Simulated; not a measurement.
A nudged elastic band was laid between two geometries of H + H4Si (6 atoms, charge 0, multiplicity 2).

Method: UKS PBE-D4/def2-SVP.

* movable images: 5
* climbing image: yes
* spring: 5.0 eV/Å²
* optimiser: quadratic models (default)
* start path: through a guess of the saddle point
* force threshold: 0.03 eV/Å
* iteration limit: 60
* end points: relaxed

Image 0:

```xyz
6
Properties=species:S:1:pos:R:3
Si 0.000 0.000 -0.232
H 0.000 0.000 1.271
H 1.417 0.000 -0.733
H -0.708 1.227 -0.733
H -0.708 -1.227 -0.733
H 0.000 0.000 4.083
```

Image 6:

```xyz
6
Properties=species:S:1:pos:R:3
Si 0.001 0.000 -0.469
H 0.000 0.000 2.686
H 1.436 0.000 -0.919
H -0.717 1.243 -0.918
H -0.717 -1.243 -0.918
H 0.000 0.000 3.458
```

Question: Which bonds break or form, and what moves?

Answer: Bonds broken: Si1–H2. Bonds formed: H2–H6. H + H4Si becomes H2 + H3Si.

Question: Give the energies along the band, and the barrier.

Answer: The forces met the threshold. The highest image is number 2 of 0 to 6, 0.7 kcal/mol above the first end and 12.7 kcal/mol above the last; the last end lies 12.0 kcal/mol below the first. A vibrational analysis at the climbing image gives one clearly imaginary mode, 377i cm⁻¹: a first-order saddle point.

| image | path coordinate (Å) | energy (kcal/mol) | Si1–H2 (Å) | H2–H6 (Å) |
| --- | --- | --- | --- | --- |
| 0 | 0.00 | 0.0 | 1.50 | 2.81 |
| 1 | 0.56 | 0.2 | 1.50 | 2.20 |
| 2 | 1.11 | 0.7 | 1.53 | 1.57 |
| 3 | 1.56 | -5.8 | 1.91 | 0.94 |
| 4 | 2.01 | -10.5 | 2.39 | 0.79 |
| 5 | 2.46 | -11.7 | 2.77 | 0.78 |
| 6 | 2.91 | -12.0 | 3.15 | 0.77 |

Question: What is the geometry of the highest image?

Answer: 
```xyz
6
Properties=species:S:1:pos:R:3
Si 0.000 0.000 -0.040
H 0.000 0.000 1.494
H 1.420 0.000 -0.532
H -0.710 1.230 -0.533
H -0.710 -1.230 -0.533
H 0.000 0.000 3.065
```

Question: What are the harmonic wavenumbers there?

Answer: 377i, 187, 187, 850, 875, 875, 935, 935, 1799, 2169, 2186, 2186 cm⁻¹.

The run took 32 s on 1 thread of Arm Neoverse V2, on a shared host, peak memory 0.099 GiB.
